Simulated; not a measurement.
The cluster Li₂F⁺. Charge 1, multiplicity 1. Geometry relaxed at PBE0-D4/def2-TZVP.

Cartesian coordinates in Å:
```
Li -0.9997 0.0653 -1.3219
Li 0.9997 -0.0653 1.3218
F 0.0000 0.0000 0.0000
```

The structure comes from a short search, and lower isomers may exist.

Task: Estimate the harmonic wavenumbers at RKS PBE0-D4/def2-TZVP (unscaled). Is this a minimum?

Result: 175, 175, 641, 794 cm⁻¹. Yes, no mode is imaginary beyond noise. Zero-point energy 10.7 kJ/mol. Hardware: 2 threads of Arm Neoverse V2 on a shared host. Wall time 4.1 s.
